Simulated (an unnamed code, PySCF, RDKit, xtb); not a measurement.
**CH4FNS: from the formula to a structure**

Task: start from the formula CH4FNS, draw up candidate structures, narrow them down in stages, and characterise the one that lies lowest at 298.15 K.

Plan: many cheap relaxations first (GFN2-xTB), then density-functional screening, relaxation at B3LYP-D3(BJ)/def2-SVP, vibrations and a final energy. The numbers are computed, not measured.

4 further runs of the same task are left out: 4 set aside as unsound or not needed.

**1. Drawing up candidates**

A program enumerates the bonding patterns with one Lewis structure each (two rings at most, one unusual centre or charged pair), with their diastereomers. O–O, O–halogen and N–halogen bonds and N–N–N chains are not drawn. That gives 28 candidates.

c028 [CH2-]/[NH+]=[SH]\F; c051 [CH2-][NH2+]SF; c073 NCSF; c089 C[S@](=N)F; c104 N/C=[SH]/F; c242 [CH2-]/[NH+]=[SH]/F; c287 CNSF; c353 F[CH-][NH2+]S; c358 [NH3+][CH-]SF; c384 N=[SH]CF; c398 N[C@H](F)S; c465 F[S@@H]1CN1; c483 C/N=[SH]\F; c528 [NH3+][C-](F)S; c555 C/N=[SH]/F; c585 N/C=[SH]\F; c628 FC[NH2+][S-]; c647 N/[SH]=C\F; c676 [NH3+]/[C-]=[SH]\F; c691 C=[S@H](=N)F; c701 N/[SH]=C/F; c705 C=[S@](N)F; c745 FCNS; c756 C[S@H](#N)F; c769 [NH3+]/[C-]=[SH]/F; c833 C#[S@H](N)F; c889 NSCF; c941 F[S@@H]1[CH-][NH2+]1.

Candidates are built by distance geometry, with a force field where one applies, in up to four conformers (letters a to d). 3 starts with atoms placed at random are added, to find patterns that the rules miss.

**2. Search with GFN2-xTB**

All 41 starts are relaxed the same way. One of them, c619 (atoms placed at random), in full:

The input, start.xyz:

```xyz
8
c619
C     -0.409680     0.061060    -1.351610
F      1.672590    -0.732020     1.409110
N     -1.609570     0.656530     0.093680
S     -0.645040    -0.886330     1.719310
H     -0.073160    -1.721050     0.899550
H      0.204220    -0.791600    -1.607090
H     -1.964280     0.167040     1.257880
H     -0.447010     0.583710     0.540090
```

The run is started by

```sh
$ xtb start.xyz --gfn 2 --opt
```

Log, shortened:

```text
* xtb version 6.7.1
[...]
          :  # basis functions                  26          :
[...]
          :  # electrons                        26          :
[...]
          :  Hamiltonian                  GFN2-xTB          :
[...]
          :  net charge                          0          :
          :  unpaired electrons                  0          :
[...]
   *** convergence criteria satisfied after 41 iterations ***
[...]
   *** GEOMETRY OPTIMIZATION CONVERGED AFTER 72 ITERATIONS ***
[...]
   *** convergence criteria satisfied after 3 iterations ***
[...]
         ::                     SUMMARY                     ::
         :::::::::::::::::::::::::::::::::::::::::::::::::::::
         :: total energy             -15.053425439748 Eh    ::
         :: gradient norm              0.000378569062 Eh/a0 ::
         :: HOMO-LUMO gap              2.919634307902 eV    ::
         ::.................................................::
         :: SCC energy               -15.146854570072 Eh    ::
         :: -> isotropic ES            0.020115677339 Eh    ::
         :: -> anisotropic ES          0.000359549397 Eh    ::
         :: -> anisotropic XC          0.009051405063 Eh    ::
         :: -> dispersion             -0.003685957883 Eh    ::
         :: repulsion energy           0.093429130324 Eh    ::
         :: add. restraining           0.000000000000 Eh    ::
         :: total charge              -0.000000000000 e     ::
         :::::::::::::::::::::::::::::::::::::::::::::::::::::
[...]
        13        2.0000           -0.3750886             -10.2067 (HOMO)
        14                         -0.2677940              -7.2870 (LUMO)
[...]
     #   Z          covCN         q      C6AA      α(0)
     1   6          3.722     0.044    19.934     6.376
     2   9          0.786    -0.216    11.404     3.989
     3   7          2.641    -0.307    27.918     7.847
     4  16          1.762     0.021   140.175    19.928
     5   1          0.925     0.070     2.084     2.258
     6   1          0.925     0.060     2.196     2.317
     7   1          0.860     0.160     1.333     1.809
     8   1          0.860     0.168     1.288     1.778
[...]
     #   Z sym  total        # sym  WBO       # sym  WBO       # sym  WBO
 ---------------------------------------------------------------------------
     1   6      3.974 --     3      1.107     5      0.965     6      0.963
                             4      0.921
     2   9      1.134 --     4      1.105
     3   7      3.122 --     1      1.107     7      0.959     8      0.956
     4  16      2.149 --     2      1.105     1      0.921
     5   1      0.995 --     1      0.965
     6   1      0.996 --     1      0.963
     7   1      0.974 --     3      0.959
     8   1      0.972 --     3      0.956
 ---------------------------------------------------------------------------
[...]
molecular dipole:
                 x           y           z       tot (Debye)
 q only:       -0.566       0.125      -0.738
   full:       -0.539       0.186      -0.600       2.104
molecular quadrupole (traceless):
[...]
          | TOTAL ENERGY              -15.053425439748 Eh   |
          | GRADIENT NORM               0.000378569062 Eh/α |
          | HOMO-LUMO GAP               2.919634307902 eV   |
           -------------------------------------------------
[...]
```

**3. The minima found**

41 of the 41 relaxations converged; 8 ended on a minimum already found. 33 distinct structures remain, the lowest 22 here:

| label | start | SMILES after | spin | energy (kcal/mol) | note |
| --- | --- | --- | --- | --- | --- |
| c287b | drawn | CNSF | singlet | 0.0 |  |
| c398a | drawn | N[C@H](F)S | singlet | 2.7 |  |
| c745b | drawn | FCNS | singlet | 4.4 |  |
| c073a | drawn and random | NCSF | singlet | 6.4 |  |
| c073b | drawn | NCSF | singlet | 9.0 |  |
| c889a | drawn | NSCF | singlet | 9.2 |  |
| c073c | drawn | NCSF | singlet | 10.3 |  |
| c889b | drawn | NSCF | singlet | 12.0 |  |
| c089a | drawn | C[S@](=N)F | singlet | 16.1 |  |
| c555a | drawn | C/N=[SH]/F | singlet | 18.2 |  |
| c483a | drawn | C/N=[SH]\F | singlet | 19.0 |  |
| c028a | drawn | [CH2][NH][SH][F] ‡ | singlet | 27.0 |  |
| c628b | drawn | FC[NH2+][S-] | singlet | 30.6 |  |
| c104a | drawn | N/C=[SH]/F | singlet | 32.9 |  |
| c585a | drawn | N/C=[SH]\F | singlet | 33.9 |  |
| c172 | random | C=N.FS | singlet | 35.3 | fell apart |
| c242a | drawn | C=N.FS | singlet | 35.4 | fell apart |
| c705a | drawn | C=[S@](N)F | singlet | 35.8 |  |
| c353c | drawn | [NH2+]=CF.[SH-] | singlet | 42.7 | fell apart |
| c465a | drawn | F[S@@H]1CN1 | singlet | 43.6 |  |
| c384a | drawn | N=[SH]CF | singlet | 43.8 |  |
| c353b | drawn | [NH2+]=CF.[SH-] | singlet | 44.1 | fell apart |

‡ marks the bonded skeleton alone, with all bonds drawn single: no Lewis structure was assigned that passes a check against the bond lengths.

**4. Screening with a density functional**

A choice of the minima (the low ones first, few conformers of a pattern, up to a cap) and the lowest that fell apart get a single point at r2SCAN-D4/def2-SVP on the tight-binding geometry, and one at HF/STO-3G for comparison. The lowest singlets are also tried as triplets at the same geometry (label ending in t). Within 40 kcal/mol but not screened, among others: c073c. The first, c287b:

The input, input.yaml:

```yaml
basis:
  gaussian: {orbitals: def2-SVP}
crystal:
  periodic: [false, false, false]
  atoms:
    - {symbol: C, position_ang: [-2.522292, 1.944657, -0.570909]}
    - {symbol: F, position_ang: [0.470325, 0.361813, -0.062239]}
    - {symbol: N, position_ang: [-1.141535, 2.324549, -0.766142]}
    - {symbol: S, position_ang: [-0.027056, 1.339059, -1.379605]}
    - {symbol: H, position_ang: [-2.719488, 1.670928, 0.469446]}
    - {symbol: H, position_ang: [-2.731457, 1.084782, -1.204049]}
    - {symbol: H, position_ang: [-3.180142, 2.767400, -0.853482]}
    - {symbol: H, position_ang: [-0.846737, 3.153743, -0.268311]}
hamiltonian: {xc: {name: r2SCAN}, dispersion: d4}
scf: {lower_state_search: off}
```

The run is started by

```sh
$ dft run input.yaml --threads 2 --pin off --max-ram 4350MiB --events-out events.jsonl --progress --plain --runs-dir runs
```

Log, shortened:

```text
Warning: RAYON_NUM_THREADS=2 ignored (pool sized by the plan → 2); use --threads N
Functional definition: r2SCAN
  name "r2SCAN"
[...]
915 factors; their error is unknown
[...]
mean field -16132.44884287 eV, -592.8565600088 hartree, gradient 2.2e-6 eV, S^2 0.000000; 0 other end points of the search recorded, 0 dependent functions left out
reference -16132.44884996 eV, -592.8565602696 hartree; 21, 21 occupied and 59, 59 virtual orbitals, 915 factors
Total energy: -16132.48064243 eV, -592.8577286213 hartree
Checks for a lower state left out: stability, starts, cluster_reference, orbital_swaps, neighbouring_geometries, increment
```

Wall time 1.4 s (2 threads of Arm Neoverse V1, shared host).

Relative energies in kcal/mol, each column from its lowest structure that stays in one piece:

| label | SMILES | spin | GFN2-xTB | HF/STO-3G | r2SCAN-D4/def2-SVP |
| --- | --- | --- | --- | --- | --- |
| c398a | N[C@H](F)S | singlet | 2.7 | 0.0 | 0.0 |
| c889a | NSCF | singlet | 9.2 | 2.3 | 14.1 |
| c745b | FCNS | singlet | 4.4 | 8.0 | 16.3 |
| c889b | NSCF | singlet | 12.0 | 5.0 | 18.3 |
| c287b | CNSF | singlet | 0.0 | 23.6 | 20.1 |
| c073a | NCSF | singlet | 6.4 | 16.8 | 20.9 |
| c073b | NCSF | singlet | 9.0 | 19.3 | 23.8 |
| c628b | FC[NH2+][S-] | singlet | 30.6 | 50.7 | 30.3 |
| c089a | C[S@](=N)F | singlet | 16.1 | 124.4 | 40.1 |
| c104a | N/C=[SH]/F | singlet | 32.9 | 162.8 | 44.2 |
| c585a | N/C=[SH]\F | singlet | 33.9 | 162.9 | 44.3 |
| c028a | [CH2][NH][SH][F] ‡ | singlet | 27.0 | 113.9 | 45.6 |
| c172 | C=N.FS | singlet | 35.3 | 64.2 | 48.4 |
| c555a | C/N=[SH]/F | singlet | 18.2 | 135.8 | 50.5 |
| c705a | C=[S@](N)F | singlet | 35.8 | 142.4 | 52.4 |
| c483a | C/N=[SH]\F | singlet | 19.0 | 133.2 | 54.6 |
| c745bt | FCNS | triplet | – | – | 131.2 |
| c398at | N[C@H](F)S | triplet | – | – | 133.5 |
| c889at | NSCF | triplet | – | – | 133.6 |

‡ marks the bonded skeleton alone, with all bonds drawn single: no Lewis structure was assigned that passes a check against the bond lengths.

Measured from c398a, GFN2-xTB misplaces c483a by 38 kcal/mol against r2SCAN-D4/def2-SVP, so minima dropped on its energies alone could hide the lowest isomer.

**5. Relaxing the best candidates**

4 candidates are relaxed at B3LYP-D3(BJ)/def2-SVP (chosen among the lowest in one piece). The first, c398a:

The input, input.yaml:

```yaml
basis:
  gaussian:
    orbitals: def2-SVP
crystal:
  periodic: [false, false, false]
  atoms:
    - symbol: C
      position_ang: [-1.349693, 1.405151, -0.783744]
    - symbol: F
      position_ang: [0.011617, 1.503521, -0.818651]
    - symbol: N
      position_ang: [-1.813238, 2.102511, 0.365879]
    - symbol: S
      position_ang: [-2.070618, 2.156013, -2.290185]
    - symbol: H
      position_ang: [-2.815031, 2.017819, 0.470623]
    - symbol: H
      position_ang: [-1.340661, 1.794524, 1.207283]
    - symbol: H
      position_ang: [-1.582245, 0.326051, -0.848967]
    - symbol: H
      position_ang: [-1.714989, 3.396444, -1.970226]
hamiltonian:
  xc: {name: B3LYP}
  dispersion: d3bj
scf:
  lower_state_search: "off"
relax:
  f_tol: 0.003
```

The run is started by

```sh
$ dft run input.yaml --threads 2 --pin off --max-ram 4350MiB --events-out events.jsonl --progress --plain --runs-dir runs
```

Log, shortened:

```text
Warning: RAYON_NUM_THREADS=2 ignored (pool sized by the plan → 2); use --threads N
[...]
Functional definition: B3LYP
  name "B3LYP"
[...]
861 factors; integrals over basis functions are off by at most 5.4e-4 eV
[...]
mean field -16137.11730056 eV, -593.0281226645 hartree, gradient 3.5e-6 eV, S^2 0.000000; 0 other end points of the search recorded, 0 dependent functions left out
[...]
reference -16137.11749365 eV, -593.0281297606 hartree; 21, 21 occupied and 59, 59 virtual orbitals, 861 factors
relax step   1: F+E_penalty+E_count = -16137.36750539 eV  Δ(F+E_penalty+E_count) = +0.000e0 eV  max|allowed force component| = 7.694e-1 eV/Å  Δτ_max = 0.0000 Å  (15 SCF iters, accepted)
[...]
relax step   7: F+E_penalty+E_count = -16137.40598775 eV  Δ(F+E_penalty+E_count) = -1.151e-5 eV  max|allowed force component| = 6.367e-3 eV/Å  Δτ_max = 0.0040 Å  (13 SCF iters, accepted)
[...]
Total energy: -16137.40618072 eV, -593.0387388148 hartree
Atom 0 at    -1.316498     1.415600    -0.786358 Å, force    -0.000725    -0.001722     0.000389 eV/Å
Atom 1 at     0.055591     1.499039    -0.816866 Å, force     0.000328     0.001139     0.000299 eV/Å
Atom 2 at    -1.762991     2.114649     0.375843 Å, force    -0.000423    -0.000694     0.000624 eV/Å
Atom 3 at    -2.081328     2.114330    -2.291494 Å, force     0.000245     0.000377     0.000335 eV/Å
Atom 4 at    -2.778712     2.163336     0.409097 Å, force     0.001212     0.000183    -0.000167 eV/Å
Atom 5 at    -1.419134     1.665252     1.225523 Å, force    -0.000114     0.000435    -0.001035 eV/Å
Atom 6 at    -1.557430     0.333190    -0.835018 Å, force    -0.000487     0.000408    -0.000124 eV/Å
Atom 7 at    -1.814356     3.396639    -1.948715 Å, force    -0.000036    -0.000127    -0.000320 eV/Å
Dipole moment:    -0.347344    -0.124898     0.347568 e Å
Checks for a lower state left out: stability, starts, cluster_reference, orbital_swaps, neighbouring_geometries, increment
```

It took 11 s on 2 threads of Arm Neoverse V1, shared host.

Energy change by step (eV): 0.0000, -0.0302, -0.0357, -0.0372, -0.0377, -0.0385, -0.0385, -0.0385.

After the run. Bond lengths: C1–F2 1.375 Å, C1–N3 1.428 Å, C1–S4 1.827 Å, N3–H5 1.017 Å, N3–H6 1.021 Å, C1–H7 1.110 Å, S4–H8 1.354 Å. Angles: F2–C1–N3 107.5°, F2–C1–S4 112.1°, N3–C1–S4 110.6°, F2–C1–H7 106.0°, N3–C1–H7 116.4°, S4–C1–H7 104.2°, C1–N3–H5 111.2°, C1–N3–H6 110.9°, C1–S4–H8 94.1°, H5–N3–H6 109.3°.

**6. The relaxed candidates**

| label | spin | r2SCAN-D4/def2-SVP (kcal/mol) | B3LYP-D3(BJ)/def2-SVP, relaxed (kcal/mol) | time |
| --- | --- | --- | --- | --- |
| c398a | singlet | 0.0 | 0.0 | 11 s |
| c745b | singlet | 16.3 | 8.3 | 20 s |
| c889a | singlet | 14.1 | 13.2 | 11 s |
| c889b | singlet | 18.3 | 17.1 | 9.9 s |

c398a: Bond lengths: C1–F2 1.375 Å, C1–N3 1.428 Å, C1–S4 1.827 Å, N3–H5 1.017 Å, N3–H6 1.021 Å, C1–H7 1.110 Å, S4–H8 1.354 Å. Angles: F2–C1–N3 107.5°, F2–C1–S4 112.1°, N3–C1–S4 110.6°, F2–C1–H7 106.0°, N3–C1–H7 116.4°, S4–C1–H7 104.2°, C1–N3–H5 111.2°, C1–N3–H6 110.9°, C1–S4–H8 94.1°, H5–N3–H6 109.3°.

c745b: Bond lengths: C1–F2 1.397 Å, C1–N3 1.413 Å, N3–S4 1.718 Å, C1–H5 1.101 Å, C1–H6 1.103 Å, N3–H7 1.018 Å, S4–H8 1.365 Å. Angles: F2–C1–N3 113.1°, C1–N3–S4 118.2°, F2–C1–H5 107.3°, F2–C1–H6 107.2°, N3–C1–H5 109.5°, N3–C1–H6 109.0°, C1–N3–H7 113.8°, S4–N3–H7 112.9°, N3–S4–H8 100.3°, H5–C1–H6 110.7°.

c889a: Bond lengths: C1–F2 1.373 Å, C1–S4 1.803 Å, N3–S4 1.727 Å, N3–H5 1.019 Å, N3–H6 1.019 Å, C1–H7 1.101 Å, C1–H8 1.104 Å. Angles: F2–C1–S4 113.7°, C1–S4–N3 99.6°, F2–C1–H7 109.0°, F2–C1–H8 109.3°, S4–C1–H7 108.1°, S4–C1–H8 106.0°, S4–N3–H5 110.6°, S4–N3–H6 111.1°, H7–C1–H8 110.7°, H5–N3–H6 109.3°.

c889b: Bond lengths: C1–F2 1.366 Å, C1–S4 1.844 Å, N3–S4 1.725 Å, N3–H5 1.019 Å, N3–H6 1.019 Å, C1–H7 1.102 Å, C1–H8 1.102 Å. Angles: F2–C1–S4 108.3°, C1–S4–N3 96.1°, F2–C1–H7 110.2°, F2–C1–H8 110.2°, S4–C1–H7 109.1°, S4–C1–H8 109.0°, S4–N3–H5 111.5°, S4–N3–H6 111.5°, H7–C1–H8 109.9°, H5–N3–H6 109.5°.

**7. Harmonic analysis of the finalists**

The lowest few in one piece go on as finalists (c889b drops out). Harmonic vibrations at B3LYP-D3(BJ)/def2-SVP test each finalist and give the zero-point energy and the thermal terms. The first, c398a:

The input, input.yaml:

```yaml
crystal:
  periodic: [false, false, false]
  atoms:
    - {symbol: C, position_ang: [-1.316498, 1.415600, -0.786358]}
    - {symbol: F, position_ang: [0.055591, 1.499039, -0.816866]}
    - {symbol: N, position_ang: [-1.762991, 2.114649, 0.375843]}
    - {symbol: S, position_ang: [-2.081328, 2.114330, -2.291494]}
    - {symbol: H, position_ang: [-2.778712, 2.163336, 0.409097]}
    - {symbol: H, position_ang: [-1.419134, 1.665252, 1.225523]}
    - {symbol: H, position_ang: [-1.557430, 0.333190, -0.835018]}
    - {symbol: H, position_ang: [-1.814356, 3.396639, -1.948715]}
basis:
  gaussian:
    orbitals: def2-SVP
hamiltonian:
  xc: {name: B3LYP}
  dispersion: d3bj
scf:
  lower_state_search: off
phonons: {}
```

The run is started by

```sh
$ dft run input.yaml --threads 2 --pin off --max-ram 4350MiB --events-out events.jsonl --progress --plain --runs-dir runs
```

Log, shortened:

```text
Warning: RAYON_NUM_THREADS=2 ignored (pool sized by the plan → 2); use --threads N
Functional definition: B3LYP
  name "B3LYP"
[...]
861 factors; integrals over basis functions are off by at most 5.9e-4 eV
[...]
mean field -16137.15566720 eV, -593.0295326127 hartree, gradient 3.3e-6 eV, S^2 0.000000; 0 other end points of the search recorded, 0 dependent functions left out
[...]
reference -16137.15585825 eV, -593.0295396336 hartree; 21, 21 occupied and 59, 59 virtual orbitals, 861 factors
[...]
861 factors; integrals over basis functions are off by at most 5.9e-4 eV
mean field -16137.15553509 eV, -593.0295277576 hartree, gradient 2.2e-6 eV, S^2 0.000000; 0 other end points of the search recorded, 0 dependent functions left out
[...]
reference -16137.15572613 eV, -593.0295347781 hartree; 21, 21 occupied and 59, 59 virtual orbitals, 861 factors
[...]
861 factors; integrals over basis functions are off by at most 5.9e-4 eV
[...]
Atom 1 at     0.055591     1.499039    -0.816866 Å, force     0.000329     0.001134     0.000301 eV/Å
Atom 2 at    -1.762991     2.114649     0.375843 Å, force    -0.000397    -0.000700     0.000598 eV/Å
Atom 3 at    -2.081328     2.114330    -2.291494 Å, force     0.000253     0.000385     0.000349 eV/Å
Atom 4 at    -2.778712     2.163336     0.409097 Å, force     0.001186     0.000182    -0.000140 eV/Å
Atom 5 at    -1.419134     1.665252     1.225523 Å, force    -0.000127     0.000448    -0.001008 eV/Å
Atom 6 at    -1.557430     0.333190    -0.835018 Å, force    -0.000482     0.000407    -0.000119 eV/Å
Atom 7 at    -1.814356     3.396639    -1.948715 Å, force    -0.000036    -0.000132    -0.000320 eV/Å
Dipole moment:    -0.347343    -0.124897     0.347567 e Å
Vibrations: 243.87 293.44 363.77 399.50 552.85 656.91 776.43 911.65 1054.13 1137.17 1225.36 1349.96 1377.02 1604.80 2666.91 2976.94 3502.32 3608.86 cm⁻¹, zero-point energy 1.531323 eV
Checks for a lower state left out: stability, starts, cluster_reference, orbital_swaps, neighbouring_geometries, increment
```

Run time: 46 s. Hardware: 2 threads of Arm Neoverse V1, shared host.

**8. Thermal terms of the finalists**

At 298.15 K and 1 atm, ideal gas, rigid rotor and harmonic oscillator:

| label | SMILES | spin | point group | lowest mode (cm⁻¹) | zero-point (kcal/mol) | G − E (kcal/mol) |
| --- | --- | --- | --- | --- | --- | --- |
| c398a | N[C@H](F)S | singlet | C1 | 244 | 35.3 | 17.4 |
| c745b | FCNS | singlet | C1 | 138 | 35.7 | 17.7 |
| c889a | NSCF | singlet | C1 | 108 | 36.1 | 17.9 |

Chiral structures get −RT ln 2 for their mirror image.

**9. Energies at the top level**

Each finalist gets a single point at CCSD(T)/def2-TZVP.

c398a, CCSD(T)/def2-TZVP:

Edit input.yaml of step 7 so:

```diff
@@ -5,3 +5,3 @@
     - {symbol: F, position_ang: [0.055591, 1.499039, -0.816866]}
-    - {symbol: N, position_ang: [-1.762991, 2.114649, 0.375843]}
+    - {symbol: "N", position_ang: [-1.762991, 2.114649, 0.375843]}
     - {symbol: S, position_ang: [-2.081328, 2.114330, -2.291494]}
@@ -13,8 +13,5 @@
   gaussian:
-    orbitals: def2-SVP
-hamiltonian:
-  xc: {name: B3LYP}
-  dispersion: d3bj
-scf:
-  lower_state_search: off
-phonons: {}
+    orbitals: def2-TZVP
+correlation:
+  method: ccsd_t
+  frozen_orbitals: {"N": 1, C: 1, H: 0, S: 5, F: 1}
```

The run is started by

```sh
$ dft run input.yaml --threads 2 --pin off --max-ram 4350MiB --events-out events.jsonl --progress --plain --runs-dir runs
```

Log, shortened:

```text
Warning: RAYON_NUM_THREADS=2 ignored (pool sized by the plan → 2); use --threads N
Functional definition: HF
  name "HF"
[...]
1035 factors; integrals over basis functions are off by at most 1.4e-3 eV
[...]
mean field -16100.89213904 eV, -591.6968725332 hartree, gradient 1.9e-6 eV, S^2 0.000000; 0 other end points of the search recorded, 0 dependent functions left out
8 core orbitals not correlated: weight in the atoms' cores, before any rotation towards them, 1.000 or more for the frozen orbitals, at most 0.000 for the correlated occupied ones
reference -16100.89213904 eV, -591.6968725332 hartree; 13, 13 occupied and 133, 133 virtual orbitals, 1035 factors
second order -21.67358874 eV of doubles, -0.00000000 eV of singles
cycle   1  -21.99066784 eV  change   -3.2e-1 eV  update   9.6e-2
[...]
cycle   9  -22.59220579 eV  change   -1.6e-5 eV  update   2.2e-5
perturbative correction -0.86071401 eV, -0.0316306564 hartree
Total energy: -16124.34505884 eV, -592.5587514389 hartree
```

Wall time 29 s (2 threads of Arm Neoverse V1, shared host); peak memory 1.2 GiB.

**10. c745b at CCSD(T)/def2-TZVP**

The input, input.yaml:

```yaml
crystal:
  periodic: [false, false, false]
  atoms:
    - symbol: C
      position_ang: [-0.781450, 2.017711, -0.313495]
    - symbol: F
      position_ang: [-1.299475, 3.233655, 0.137868]
    - symbol: N
      position_ang: [-1.781932, 1.058439, -0.590542]
    - symbol: S
      position_ang: [-2.837882, 1.345540, -1.914423]
    - symbol: H
      position_ang: [-0.207495, 2.225669, -1.229902]
    - symbol: H
      position_ang: [-0.121342, 1.629376, 0.480861]
    - symbol: H
      position_ang: [-2.268727, 0.721031, 0.237873]
    - symbol: H
      position_ang: [-3.429683, 2.506114, -1.506231]
basis:
  gaussian: {orbitals: def2-TZVP}
correlation: {method: ccsd_t, frozen_orbitals: {"N": 1, C: 1, H: 0, S: 5, F: 1}}
```

The run is started by

```sh
$ dft run input.yaml --threads 2 --pin off --max-ram 4350MiB --events-out events.jsonl --progress --plain --runs-dir runs
```

Log, shortened:

```text
Warning: RAYON_NUM_THREADS=2 ignored (pool sized by the plan → 2); use --threads N
Functional definition: HF
  name "HF"
[...]
1033 factors; integrals over basis functions are off by at most 9.9e-4 eV
[...]
mean field -16100.59517104 eV, -591.6859591604 hartree, gradient 1.5e-6 eV, S^2 0.000000; 0 other end points of the search recorded, 0 dependent functions left out
8 core orbitals not correlated: weight in the atoms' cores, before any rotation towards them, 1.000 or more for the frozen orbitals, at most 0.000 for the correlated occupied ones
reference -16100.59517104 eV, -591.6859591604 hartree; 13, 13 occupied and 133, 133 virtual orbitals, 1033 factors
second order -21.59117706 eV of doubles, -0.00000000 eV of singles
cycle   1  -21.91831688 eV  change   -3.3e-1 eV  update   9.7e-2
[...]
cycle   9  -22.54495457 eV  change   -1.7e-5 eV  update   2.1e-5
perturbative correction -0.84990350 eV, -0.0312333777 hartree
Total energy: -16123.99002912 eV, -592.5457043371 hartree
```

Wall time 29 s (2 threads of Arm Neoverse V1, shared host); peak memory 1.2 GiB.

(Part 1 of 2 ends here.)
